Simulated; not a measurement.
A nudged elastic band was laid between two geometries of H2 + H6Si2 (10 atoms, charge 0, multiplicity 1).

The calculation used RKS PBE0-D4/def2-SVPD.

```json
{"movable images": "7", "climbing image": "yes", "spring": "5.0 eV/Å²", "optimiser": "quadratic models (default)", "start path": "through a guess of the saddle point", "force threshold": "0.05 eV/Å", "iteration limit": "60", "end points": "relaxed"}
```

First end point:

```xyz
10
Properties=species:S:1:pos:R:3
Si -1.104 -0.772 -0.208
Si -0.085 1.341 -0.217
H -0.128 -1.832 -0.604
H -1.628 -1.088 1.155
H -2.244 -0.791 -1.175
H 2.462 -0.835 1.063
H 2.318 -1.455 0.646
H 0.915 1.452 0.888
H 0.612 1.575 -1.518
H -1.118 2.406 -0.030
```

Last end point:

```xyz
10
Properties=species:S:1:pos:R:3
Si -0.595 -1.876 -0.139
Si 0.594 1.877 0.139
H -1.403 -3.038 -0.609
H -1.087 -1.434 1.198
H -0.731 -0.755 -1.115
H 1.156 0.663 0.802
H 0.838 -2.276 -0.038
H 1.250 3.093 0.704
H 0.853 1.806 -1.328
H -0.876 1.941 0.386
```

**Question.** Which bonds break or form, and what moves?

**Answer.** Bonds broken: Si1–Si2, H6–H7. Bonds formed: Si1–H7, Si2–H6. H2 + H6Si2 becomes H4Si + H4Si.

**Question.** Give the energies along the band, and the barrier.

**Answer.** The forces met the threshold. The highest image is number 4 of 0 to 8, 278.6 kJ/mol above the first end and 296.6 kJ/mol above the last; the last end lies 17.9 kJ/mol below the first. A structure lower than the first end lies on the path between it and the top, so the climb from that side starts below the end, which may itself be a saddle point or a shallow side well. Neighbouring images differ by up to 2.3 eV, so the band resolves the path poorly. A vibrational analysis at the climbing image gives one clearly imaginary mode, 1626i cm⁻¹: a first-order saddle point. The orbitals stay closed-shell, which can raise the energy where a bond breaks towards radicals; this wasn't checked here.

```tsv
image	path coordinate (Å)	energy (kJ/mol)	Si1–Si2 (Å)	H6–H7 (Å)	Si1–H7 (Å)
0	0.00	0.0	2.35	0.76	3.59
1	0.97	-0.4	2.35	0.76	3.59
2	1.95	2.7	2.35	0.76	2.99
3	2.92	58.3	2.38	0.77	2.35
4	3.90	278.6	2.65	1.16	1.73
5	4.86	79.1	3.17	1.69	1.50
6	5.83	-4.3	3.66	2.10	1.49
7	6.79	-16.6	4.00	2.74	1.49
8	7.76	-17.9	3.95	3.07	1.49
```

**Question.** What is the geometry of the highest image?

**Answer.** 
```xyz
10
Properties=species:S:1:pos:R:3
Si -0.477 -1.131 -0.117
Si 0.381 1.379 -0.017
H 0.111 -2.158 -1.035
H -1.394 -1.490 1.004
H -1.387 -0.340 -1.069
H 0.750 -0.353 0.614
H 0.842 -1.461 0.948
H 1.494 2.018 0.760
H 0.608 1.570 -1.479
H -0.928 1.968 0.389
```

Time of the run: 3.6 min on 2 threads of Intel(R) Xeon(R) 6975P-C (Granite Rapids) (shared host), peak memory 0.26 GiB.
